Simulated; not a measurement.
# C2H5 radical: geometry and frequencies at several levels

Wanted for C2H5 radical: geometry and frequencies at several levels. Spin multiplicity 2.

Method: the levels named in each step.

## 1. The starting structure

Bond lengths: C1–C2 1.471 Å, C1–H3 1.073 Å, C1–H4 1.071 Å, C2–H5 1.099 Å, C2–H6 1.089 Å, C2–H7 1.090 Å. Angles: C1–C2–H5 111.3°, C1–C2–H6 111.3°, C1–C2–H7 111.2°, H5–C2–H6 106.1°, H5–C2–H7 107.4°, H6–C2–H7 109.4°, C2–C1–H3 120.4°, C2–C1–H4 120.6°, H3–C1–H4 118.5°.

Coordinates:

```xyz
7

C     0.7555   -0.1142   -0.0195
C    -0.6982    0.1075    0.0070
H     1.4316    0.6835    0.2215
H     1.1553   -1.0984   -0.1565
H    -1.1046   -0.0286    1.0192
H    -0.9486    1.1268   -0.2840
H    -1.2153   -0.5933   -0.6489
```

## 2. A rough first relaxation, PBE-D4/def2-SVP

This run stands in another session on the same molecule. It ended at:

```xyz
7

C     0.7690   -0.1130   -0.0256
C    -0.6996    0.1103    0.0060
H     1.4715    0.6957    0.2289
H     1.1867   -1.1233   -0.1559
H    -1.1291   -0.0344    1.0304
H    -0.9752    1.1440   -0.2923
H    -1.2477   -0.5960   -0.6528
```

## 3. Relaxation, HF/STO-3G

input.yaml reads:

```yaml
crystal:
  periodic: [false, false, false]
  atoms:
    - { symbol: C, position_ang: [0.76902641, -0.11303473, -0.02562166] }
    - { symbol: C, position_ang: [-0.69964301, 0.11032063, 0.0060264] }
    - { symbol: H, position_ang: [1.47147205, 0.69568339, 0.2289355] }
    - { symbol: H, position_ang: [1.18673595, -1.12334268, -0.15590887] }
    - { symbol: H, position_ang: [-1.12906276, -0.03437927, 1.03043447] }
    - { symbol: H, position_ang: [-0.97518002, 1.14400567, -0.29232532] }
    - { symbol: H, position_ang: [-1.24767863, -0.59598301, -0.65278054] }
magnetization:
  spin_polarized: true
  initial_magnetization: 1
basis:
  gaussian: { orbitals: STO-3G }
hamiltonian:
  xc: hf
relax:
  f_tol: 0.002
  max_steps: 150
```

Started as:

```sh
> dft run input.yaml --threads 2 --pin off --max-ram 5120MiB --backend cpu --events-out ev --progress --plain --runs-dir out
```

Log, cut to the lines that bear on the results:

```text
Warning: RAYON_NUM_THREADS=2 ignored (pool sized by the plan → 2); use --threads N
[...]
Functional definition: HF
[...]
219 factors; integrals over basis functions are off by at most 8.0e-6 eV
[...]
mean field -2113.22268727 eV, -77.6595013634 hartree, gradient 4.8e-5 eV, S^2 0.766711; 0 other end points of the search recorded, 0 dependent functions left out
[...]
reference -2113.22268727 eV, -77.6595013634 hartree; 9, 8 occupied and 6, 7 virtual orbitals, 219 factors
relax step   1: F+E_penalty+E_count = -2113.22268727 eV  Δ(F+E_penalty+E_count) = +0.000e0 eV  max|allowed force component| = 2.613e0 eV/Å  Δτ_max = 0.0000 Å  (31 SCF iters, accepted)
[...]
relax step   4: F+E_penalty+E_count = -2113.31779796 eV  Δ(F+E_penalty+E_count) = -9.614e-5 eV  max|allowed force component| = 6.668e-3 eV/Å  Δτ_max = 0.0051 Å  (23 SCF iters, accepted)
[...]
relax step   5: F+E_penalty+E_count = -2113.31780243 eV  Δ(F+E_penalty+E_count) = -4.470e-6 eV  max|allowed force component| = 5.503e-4 eV/Å  Δτ_max = 0.0009 Å  (26 SCF iters, accepted)
219 factors; integrals over basis functions are off by at most 9.6e-6 eV
mean field -2113.31780243 eV, -77.6629967810 hartree, gradient 8.6e-5 eV, S^2 0.763906; 1 other end points of the search recorded, 0 dependent functions left out
[...]
reference -2113.31780243 eV, -77.6629967810 hartree; 9, 8 occupied and 6, 7 virtual orbitals, 219 factors
Total energy: -2113.31780243 eV, -77.6629967810 hartree
Atom 0 at     0.781205    -0.098911    -0.101740 Å, force    -0.000529     0.000088    -0.000060 eV/Å
Atom 1 at    -0.716181     0.114316    -0.000244 Å, force     0.000294     0.000041     0.000550 eV/Å
Atom 2 at     1.446134     0.671939     0.266962 Å, force    -0.000266     0.000023    -0.000287 eV/Å
Atom 3 at     1.167004    -1.110537    -0.108088 Å, force    -0.000233     0.000060     0.000176 eV/Å
Atom 4 at    -1.069524    -0.042038     1.018821 Å, force     0.000090    -0.000210     0.000024 eV/Å
Atom 5 at    -0.983082     1.126625    -0.291398 Å, force     0.000300    -0.000257    -0.000133 eV/Å
Atom 6 at    -1.249885    -0.578124    -0.645553 Å, force     0.000344     0.000256    -0.000270 eV/Å
Dipole moment:    -0.020445    -0.003833     0.033438 e Å
```

Run time: 4.2 s. Hardware: 2 threads of AMD EPYC (Zen 3), shared host; peak memory 0.083 GiB.

The steps of the relaxation:

```
step  E - E(step 1) (eV)  largest force component (eV/Å)
   1              0.0000                          2.6127
   2             -0.0901                          0.4102
   3             -0.0950                          0.0488
   4             -0.0951                          0.0067
   5             -0.0951                          0.0006
```

Step 1 is the start.

Before: Bond lengths: C1–C2 1.486 Å, C1–H3 1.101 Å, C1–H4 1.101 Å, C2–H5 1.120 Å, C2–H6 1.111 Å, C2–H7 1.111 Å. Angles: C1–C2–H5 112.3°, C1–C2–H6 112.3°, C1–C2–H7 112.3°, H5–C2–H6 105.7°, H5–C2–H7 105.7°, H6–C2–H7 108.1°, C2–C1–H3 121.0°, C2–C1–H4 121.0°, H3–C1–H4 117.3°.

After: Bond lengths: C1–C2 1.516 Å, C1–H3 1.083 Å, C1–H4 1.083 Å, C2–H5 1.090 Å, C2–H6 1.087 Å, C2–H7 1.087 Å. Angles: C1–C2–H5 111.3°, C1–C2–H6 110.8°, C1–C2–H7 110.8°, H5–C2–H6 107.7°, H5–C2–H7 107.7°, H6–C2–H7 108.3°, C2–C1–H3 118.9°, C2–C1–H4 118.9°, H3–C1–H4 116.6°.

## 4. Frequencies, HF/STO-3G

input.yaml reads:

```yaml
crystal:
  periodic: [false, false, false]
  atoms:
    - { symbol: C, position_ang: [0.78120479, -0.09891121, -0.1017398] }
    - { symbol: C, position_ang: [-0.71618055, 0.11431582, -0.00024432] }
    - { symbol: H, position_ang: [1.4461336, 0.67193879, 0.26696195] }
    - { symbol: H, position_ang: [1.16700402, -1.11053659, -0.10808783] }
    - { symbol: H, position_ang: [-1.06952397, -0.04203846, 1.01882085] }
    - { symbol: H, position_ang: [-0.98308246, 1.1266252, -0.29139762] }
    - { symbol: H, position_ang: [-1.24988544, -0.57812355, -0.64555325] }
magnetization:
  spin_polarized: true
  initial_magnetization: 1
basis:
  gaussian: { orbitals: STO-3G }
hamiltonian:
  xc: hf
phonons: {}
```

Started as:

```sh
> dft run input.yaml --threads 2 --pin off --max-ram 5120MiB --backend cpu --events-out ev --progress --plain --runs-dir out
```

Log, cut to the lines that bear on the results:

```text
Warning: RAYON_NUM_THREADS=2 ignored (pool sized by the plan → 2); use --threads N
[...]
[... 1 set-up line as earlier in the session ...]
[...]
217 factors; integrals over basis functions are off by at most 1.0e-5 eV
[...]
mean field -2113.31778868 eV, -77.6629962756 hartree, gradient 4.3e-5 eV, S^2 0.763905; 0 other end points of the search recorded, 0 dependent functions left out
[...]
reference -2113.31778868 eV, -77.6629962756 hartree; 9, 8 occupied and 6, 7 virtual orbitals, 217 factors
[...]
217 factors; integrals over basis functions are off by at most 1.0e-5 eV
[...]
mean field -2113.31756398 eV, -77.6629880180 hartree, gradient 9.3e-7 eV, S^2 0.763896; 0 other end points of the search recorded, 0 dependent functions left out
[...]
reference -2113.31756398 eV, -77.6629880180 hartree; 9, 8 occupied and 6, 7 virtual orbitals, 217 factors
[...]
217 factors; integrals over basis functions are off by at most 1.0e-5 eV
[...]
reference -2113.31772420 eV, -77.6629939061 hartree; 9, 8 occupied and 6, 7 virtual orbitals, 217 factors
Total energy: -2113.31778868 eV, -77.6629962756 hartree
Atom 0 at     0.781205    -0.098911    -0.101740 Å, force    -0.000526     0.000091    -0.000076 eV/Å
Atom 1 at    -0.716181     0.114316    -0.000244 Å, force     0.000301     0.000038     0.000561 eV/Å
Atom 2 at     1.446134     0.671939     0.266962 Å, force    -0.000268     0.000017    -0.000287 eV/Å
Atom 3 at     1.167004    -1.110537    -0.108088 Å, force    -0.000233     0.000066     0.000178 eV/Å
Atom 4 at    -1.069524    -0.042038     1.018821 Å, force     0.000079    -0.000209     0.000023 eV/Å
Atom 5 at    -0.983082     1.126625    -0.291398 Å, force     0.000301    -0.000261    -0.000132 eV/Å
Atom 6 at    -1.249885    -0.578124    -0.645553 Å, force     0.000346     0.000257    -0.000268 eV/Å
Dipole moment:    -0.020444    -0.003833     0.033439 e Å
Vibrations: 196.58 575.67 941.20 1192.34 1218.61 1413.32 1710.95 1755.98 1825.84 1830.54 3548.11 3623.47 3712.34 3744.52 3794.17 cm⁻¹, zero-point energy 1.926939 eV
```

Wall time 20 s (2 threads of AMD EPYC (Zen 3), shared host); peak memory 0.078 GiB.

Harmonic frequencies (cm⁻¹; negative: imaginary): 197, 576, 941, 1192, 1219, 1413, 1711, 1756, 1826, 1831, 3548, 3623, 3712, 3745, 3794.

## 5. Relaxation, HF/6-31G*

input.yaml reads:

```yaml
crystal:
  periodic: [false, false, false]
  atoms:
    - { symbol: C, position_ang: [0.76902641, -0.11303473, -0.02562166] }
    - { symbol: C, position_ang: [-0.69964301, 0.11032063, 0.0060264] }
    - { symbol: H, position_ang: [1.47147205, 0.69568339, 0.2289355] }
    - { symbol: H, position_ang: [1.18673595, -1.12334268, -0.15590887] }
    - { symbol: H, position_ang: [-1.12906276, -0.03437927, 1.03043447] }
    - { symbol: H, position_ang: [-0.97518002, 1.14400567, -0.29232532] }
    - { symbol: H, position_ang: [-1.24767863, -0.59598301, -0.65278054] }
magnetization:
  spin_polarized: true
  initial_magnetization: 1
basis:
  gaussian: { orbitals: "6-31G*" }
hamiltonian:
  xc: hf
relax:
  f_tol: 0.002
  max_steps: 150
```

Started as:

```sh
> dft run input.yaml --threads 2 --pin off --max-ram 5120MiB --backend cpu --events-out ev --progress --plain --runs-dir out
```

Log, cut to the lines that bear on the results:

```text
Warning: RAYON_NUM_THREADS=2 ignored (pool sized by the plan → 2); use --threads N
[...]
[... 1 set-up line as earlier in the session ...]
[...]
497 factors; integrals over basis functions are off by at most 4.6e-4 eV
[...]
mean field -2138.67012365 eV, -78.5946774014 hartree, gradient 6.8e-5 eV, S^2 0.763949; 0 other end points of the search recorded, 0 dependent functions left out
[...]
reference -2138.67012365 eV, -78.5946774014 hartree; 9, 8 occupied and 31, 32 virtual orbitals, 497 factors
relax step   1: F+E_penalty+E_count = -2138.67012365 eV  Δ(F+E_penalty+E_count) = +0.000e0 eV  max|allowed force component| = 1.391e0 eV/Å  Δτ_max = 0.0000 Å  (38 SCF iters, accepted)
[...]
relax step   4: F+E_penalty+E_count = -2138.73736219 eV  Δ(F+E_penalty+E_count) = -8.327e-5 eV  max|allowed force component| = 6.230e-3 eV/Å  Δτ_max = 0.0013 Å  (27 SCF iters, accepted)
[...]
mean field -2138.73736741 eV, -78.5971485641 hartree, gradient 4.2e-5 eV, S^2 0.762316; 1 other end points of the search recorded, 0 dependent functions left out
[...]
reference -2138.73736741 eV, -78.5971485641 hartree; 9, 8 occupied and 31, 32 virtual orbitals, 497 factors
Total energy: -2138.73736741 eV, -78.5971485641 hartree
Atom 0 at     0.771441    -0.107434    -0.054132 Å, force    -0.000313     0.000043    -0.000091 eV/Å
Atom 1 at    -0.709240     0.111608     0.007451 Å, force    -0.000194     0.000175    -0.000621 eV/Å
Atom 2 at     1.449628     0.673877     0.238616 Å, force     0.000032     0.000051    -0.000045 eV/Å
Atom 3 at     1.171468    -1.102250    -0.134087 Å, force     0.000019    -0.000075     0.000134 eV/Å
Atom 4 at    -1.098230    -0.037161     1.015490 Å, force    -0.000008    -0.000108     0.000180 eV/Å
Atom 5 at    -0.971656     1.121904    -0.290530 Å, force     0.000217    -0.000021     0.000271 eV/Å
Atom 6 at    -1.237742    -0.577274    -0.644047 Å, force     0.000246    -0.000065     0.000171 eV/Å
Dipole moment:    -0.024749    -0.003871     0.036893 e Å
```

Run time: 7.8 s. Hardware: 2 threads of AMD EPYC (Zen 3), shared host; peak memory 0.088 GiB.

Step by step:

```csv
step,energy from step 1 (eV),largest force component (eV/Å)
1,0.0000,1.3910
2,-0.0627,0.5028
3,-0.0672,0.0502
4,-0.0672,0.0062
5,-0.0672,0.0006
```

Step 1 is the start.

Before: Bond lengths: C1–C2 1.486 Å, C1–H3 1.101 Å, C1–H4 1.101 Å, C2–H5 1.120 Å, C2–H6 1.111 Å, C2–H7 1.111 Å. Angles: C1–C2–H5 112.3°, C1–C2–H6 112.3°, C1–C2–H7 112.3°, H5–C2–H6 105.7°, H5–C2–H7 105.7°, H6–C2–H7 108.1°, C2–C1–H3 121.0°, C2–C1–H4 121.0°, H3–C1–H4 117.3°.

After: Bond lengths: C1–C2 1.498 Å, C1–H3 1.075 Å, C1–H4 1.075 Å, C2–H5 1.091 Å, C2–H6 1.086 Å, C2–H7 1.086 Å. Angles: C1–C2–H5 111.8°, C1–C2–H6 111.3°, C1–C2–H7 111.3°, H5–C2–H6 107.1°, H5–C2–H7 107.1°, H6–C2–H7 108.0°, C2–C1–H3 120.4°, C2–C1–H4 120.4°, H3–C1–H4 117.3°.

## 6. Frequencies, HF/6-31G*

input.yaml reads:

```yaml
crystal:
  periodic: [false, false, false]
  atoms:
    - { symbol: C, position_ang: [0.77144131, -0.10743391, -0.05413217] }
    - { symbol: C, position_ang: [-0.70923972, 0.11160783, 0.0074507] }
    - { symbol: H, position_ang: [1.44962814, 0.67387678, 0.23861566] }
    - { symbol: H, position_ang: [1.17146813, -1.10224957, -0.13408704] }
    - { symbol: H, position_ang: [-1.09823018, -0.0371607, 1.01548962] }
    - { symbol: H, position_ang: [-0.97165616, 1.121904, -0.2905297] }
    - { symbol: H, position_ang: [-1.23774152, -0.57727443, -0.6440471] }
magnetization:
  spin_polarized: true
  initial_magnetization: 1
basis:
  gaussian: { orbitals: "6-31G*" }
hamiltonian:
  xc: hf
phonons: {}
```

Started as:

```sh
> dft run input.yaml --threads 2 --pin off --max-ram 5120MiB --backend cpu --events-out ev --progress --plain --runs-dir out
```

Log, cut to the lines that bear on the results:

```text
Warning: RAYON_NUM_THREADS=2 ignored (pool sized by the plan → 2); use --threads N
[...]
[... 1 set-up line as earlier in the session ...]
[...]
496 factors; integrals over basis functions are off by at most 4.3e-4 eV
[...]
mean field -2138.73736723 eV, -78.5971485574 hartree, gradient 6.0e-5 eV, S^2 0.762316; 0 other end points of the search recorded, 0 dependent functions left out
[...]
reference -2138.73736723 eV, -78.5971485574 hartree; 9, 8 occupied and 31, 32 virtual orbitals, 496 factors
[...]
496 factors; integrals over basis functions are off by at most 4.3e-4 eV
[...]
mean field -2138.73718271 eV, -78.5971417766 hartree, gradient 1.4e-6 eV, S^2 0.762296; 0 other end points of the search recorded, 0 dependent functions left out
[...]
reference -2138.73718271 eV, -78.5971417766 hartree; 9, 8 occupied and 31, 32 virtual orbitals, 496 factors
[...]
496 factors; integrals over basis functions are off by at most 4.3e-4 eV
[...]
reference -2138.73731508 eV, -78.5971466411 hartree; 9, 8 occupied and 31, 32 virtual orbitals, 496 factors
Total energy: -2138.73736723 eV, -78.5971485574 hartree
Atom 0 at     0.771441    -0.107434    -0.054132 Å, force    -0.000308     0.000042    -0.000095 eV/Å
Atom 1 at    -0.709240     0.111608     0.007451 Å, force    -0.000203     0.000176    -0.000621 eV/Å
Atom 2 at     1.449628     0.673877     0.238616 Å, force     0.000033     0.000054    -0.000045 eV/Å
Atom 3 at     1.171468    -1.102250    -0.134087 Å, force     0.000019    -0.000079     0.000139 eV/Å
Atom 4 at    -1.098230    -0.037161     1.015490 Å, force    -0.000006    -0.000110     0.000180 eV/Å
Atom 5 at    -0.971656     1.121904    -0.290530 Å, force     0.000218    -0.000020     0.000272 eV/Å
Atom 6 at    -1.237742    -0.577274    -0.644047 Å, force     0.000247    -0.000065     0.000170 eV/Å
Dipole moment:    -0.024749    -0.003871     0.036893 e Å
Vibrations: 165.70 459.35 870.63 1083.05 1112.72 1308.85 1552.27 1608.50 1629.82 1634.70 3160.41 3228.69 3263.16 3314.33 3411.86 cm⁻¹, zero-point energy 1.723632 eV
```

It took 41 s on 2 threads of AMD EPYC (Zen 3), shared host; peak memory 0.087 GiB.

Harmonic frequencies (cm⁻¹; negative: imaginary): 166, 459, 871, 1083, 1113, 1309, 1552, 1608, 1630, 1635, 3160, 3229, 3263, 3314, 3412.

## 7. Relaxation, LDA/def2-SVP

input.yaml reads:

```yaml
crystal:
  periodic: [false, false, false]
  atoms:
    - { symbol: C, position_ang: [0.76902641, -0.11303473, -0.02562166] }
    - { symbol: C, position_ang: [-0.69964301, 0.11032063, 0.0060264] }
    - { symbol: H, position_ang: [1.47147205, 0.69568339, 0.2289355] }
    - { symbol: H, position_ang: [1.18673595, -1.12334268, -0.15590887] }
    - { symbol: H, position_ang: [-1.12906276, -0.03437927, 1.03043447] }
    - { symbol: H, position_ang: [-0.97518002, 1.14400567, -0.29232532] }
    - { symbol: H, position_ang: [-1.24767863, -0.59598301, -0.65278054] }
magnetization:
  spin_polarized: true
  initial_magnetization: 1
basis:
  gaussian: { orbitals: def2-SVP }
hamiltonian:
  xc: lda
relax:
  f_tol: 0.002
  max_steps: 150
```

Started as:

```sh
> dft run input.yaml --threads 2 --pin off --max-ram 5120MiB --backend cpu --events-out ev --progress --plain --runs-dir out
```

Log, cut to the lines that bear on the results:

```text
Warning: RAYON_NUM_THREADS=2 ignored (pool sized by the plan → 2); use --threads N
[...]
Functional definition: SPW92
[...]
606 factors; their error is unknown
[...]
mean field -2130.96244306 eV, -78.3114253641 hartree, gradient 5.0e-5 eV, S^2 0.752350; 0 other end points of the search recorded, 0 dependent functions left out
[...]
reference -2130.96246646 eV, -78.3114262241 hartree; 9, 8 occupied and 44, 45 virtual orbitals, 606 factors
relax step   1: F+E_penalty+E_count = -2130.96244306 eV  Δ(F+E_penalty+E_count) = +0.000e0 eV  max|allowed force component| = 6.195e-1 eV/Å  Δτ_max = 0.0000 Å  (23 SCF iters, accepted)
[...]
relax step   4: F+E_penalty+E_count = -2130.96842299 eV  Δ(F+E_penalty+E_count) = -4.389e-5 eV  max|allowed force component| = 5.021e-3 eV/Å  Δτ_max = 0.0019 Å  (21 SCF iters, accepted)
[...]
606 factors; their error is unknown
mean field -2130.96842404 eV, -78.3116451612 hartree, gradient 8.7e-5 eV, S^2 0.752327; 1 other end points of the search recorded, 0 dependent functions left out
[...]
reference -2130.96844727 eV, -78.3116460149 hartree; 9, 8 occupied and 44, 45 virtual orbitals, 606 factors
Total energy: -2130.96844727 eV, -78.3116460149 hartree
Atom 0 at     0.759943    -0.112542    -0.021312 Å, force    -0.000338    -0.000015     0.000327 eV/Å
Atom 1 at    -0.689929     0.109207     0.004212 Å, force    -0.000199     0.000123    -0.000418 eV/Å
Atom 2 at     1.465668     0.699016     0.225833 Å, force     0.000118    -0.000040    -0.000091 eV/Å
Atom 3 at     1.180290    -1.123748    -0.157346 Å, force     0.000119     0.000014     0.000046 eV/Å
Atom 4 at    -1.127852    -0.035063     1.029022 Å, force     0.000291    -0.000125     0.000161 eV/Å
Atom 5 at    -0.969613     1.145395    -0.289499 Å, force    -0.000035    -0.000215    -0.000032 eV/Å
Atom 6 at    -1.242837    -0.598995    -0.652149 Å, force     0.000043     0.000259     0.000008 eV/Å
Dipole moment:    -0.078460     0.005654     0.031917 e Å
```

Wall time 12 s (2 threads of AMD EPYC (Zen 3), shared host); peak memory 0.11 GiB.

The steps of the relaxation:

```
step  energy from step 1 (eV)  largest force component (eV/Å)
   1                   0.0000                          0.6195
   2                  -0.0049                          0.2818
   3                  -0.0059                          0.0262
   4                  -0.0060                          0.0050
   5                  -0.0060                          0.0004
```

Step 1 is the start.

Before: Bond lengths: C1–C2 1.486 Å, C1–H3 1.101 Å, C1–H4 1.101 Å, C2–H5 1.120 Å, C2–H6 1.111 Å, C2–H7 1.111 Å. Angles: C1–C2–H5 112.3°, C1–C2–H6 112.3°, C1–C2–H7 112.3°, H5–C2–H6 105.7°, H5–C2–H7 105.7°, H6–C2–H7 108.1°, C2–C1–H3 121.0°, C2–C1–H4 121.0°, H3–C1–H4 117.3°.

After: Bond lengths: C1–C2 1.467 Å, C1–H3 1.104 Å, C1–H4 1.104 Å, C2–H5 1.124 Å, C2–H6 1.113 Å, C2–H7 1.113 Å. Angles: C1–C2–H5 112.4°, C1–C2–H6 112.6°, C1–C2–H7 112.6°, H5–C2–H6 105.2°, H5–C2–H7 105.2°, H6–C2–H7 108.2°, C2–C1–H3 121.1°, C2–C1–H4 121.1°, H3–C1–H4 117.3°.

## 8. Frequencies, LDA/def2-SVP

input.yaml reads:

```yaml
crystal:
  periodic: [false, false, false]
  atoms:
    - { symbol: C, position_ang: [0.75994347, -0.11254198, -0.02131213] }
    - { symbol: C, position_ang: [-0.68992949, 0.10920695, 0.00421171] }
    - { symbol: H, position_ang: [1.46566768, 0.69901561, 0.22583297] }
    - { symbol: H, position_ang: [1.18028988, -1.12374794, -0.157346] }
    - { symbol: H, position_ang: [-1.12785183, -0.03506272, 1.02902169] }
    - { symbol: H, position_ang: [-0.96961262, 1.14539465, -0.28949905] }
    - { symbol: H, position_ang: [-1.2428371, -0.59899458, -0.6521492] }
magnetization:
  spin_polarized: true
  initial_magnetization: 1
basis:
  gaussian: { orbitals: def2-SVP }
hamiltonian:
  xc: lda
phonons: {}
```

Started as:

```sh
> dft run input.yaml --threads 2 --pin off --max-ram 5120MiB --backend cpu --events-out ev --progress --plain --runs-dir out
```

Log, cut to the lines that bear on the results:

```text
Warning: RAYON_NUM_THREADS=2 ignored (pool sized by the plan → 2); use --threads N
[...]
[... 1 set-up line as earlier in the session ...]
[...]
606 factors; their error is unknown
[...]
mean field -2130.96842404 eV, -78.3116451613 hartree, gradient 4.8e-5 eV, S^2 0.752327; 0 other end points of the search recorded, 0 dependent functions left out
[...]
reference -2130.96844727 eV, -78.3116460150 hartree; 9, 8 occupied and 44, 45 virtual orbitals, 606 factors
[...]
606 factors; their error is unknown
[...]
mean field -2130.96825303 eV, -78.3116388768 hartree, gradient 2.3e-6 eV, S^2 0.752326; 0 other end points of the search recorded, 0 dependent functions left out
[...]
reference -2130.96827628 eV, -78.3116397312 hartree; 9, 8 occupied and 44, 45 virtual orbitals, 606 factors
[...]
606 factors; their error is unknown
[...]
reference -2130.96840561 eV, -78.3116444837 hartree; 9, 8 occupied and 44, 45 virtual orbitals, 606 factors
Total energy: -2130.96844727 eV, -78.3116460150 hartree
Atom 0 at     0.759943    -0.112542    -0.021312 Å, force    -0.000335    -0.000015     0.000326 eV/Å
Atom 1 at    -0.689929     0.109207     0.004212 Å, force    -0.000198     0.000121    -0.000421 eV/Å
Atom 2 at     1.465668     0.699016     0.225833 Å, force     0.000116    -0.000044    -0.000088 eV/Å
Atom 3 at     1.180290    -1.123748    -0.157346 Å, force     0.000118     0.000017     0.000045 eV/Å
Atom 4 at    -1.127852    -0.035063     1.029022 Å, force     0.000294    -0.000123     0.000163 eV/Å
Atom 5 at    -0.969613     1.145395    -0.289499 Å, force    -0.000036    -0.000212    -0.000034 eV/Å
Atom 6 at    -1.242837    -0.598995    -0.652149 Å, force     0.000041     0.000256     0.000009 eV/Å
Dipole moment:    -0.078462     0.005654     0.031917 e Å
Vibrations: 107.60 493.85 769.48 905.87 1102.41 1113.48 1289.93 1359.26 1366.61 1394.15 2860.13 2978.51 3042.76 3072.15 3183.14 cm⁻¹, zero-point energy 1.552240 eV
```

Run time: 53 s. Hardware: 2 threads of AMD EPYC (Zen 3), shared host; peak memory 0.099 GiB.

Harmonic frequencies (cm⁻¹; negative: imaginary): 108, 494, 769, 906, 1102, 1113, 1290, 1359, 1367, 1394, 2860, 2979, 3043, 3072, 3183.

[end of part 1 of 2]
